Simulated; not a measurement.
The input, for the program:

```yaml
crystal:
  periodic: [false, false, false]
  atoms:
    - {symbol: Al, position_ang: [0.000000, 0.000000, 0.000000]}
    - {symbol: P, position_ang: [0.000000, 0.000000, 6.545000]}
basis:
  gaussian: {orbitals: aug-cc-pVDZ}
total_charge: 1
magnetization: {spin_polarized: false, initial_magnetization: 1}
correlation: {method: mp2, frozen_orbitals: {Al: 20}}
output: {forces: true}
```

```sh
$ dft run in.yaml --threads 1 --pin off --events-out ev --progress --plain --max-ram 2393MiB
```

Problem. What does the program do with this input?

Solution. Refused. The input was made wrong on purpose (wrong frozen-orbital counts), so the run isn't a sound calculation of what was asked.
```
Error: "frozen_orbitals" has no count for P
```

The MP2/aug-cc-pVDZ run behind this (2 atoms in its input) lasted 0.03 s of wall time on one thread of Arm Neoverse V1. The host was shared, and the program was a development build.
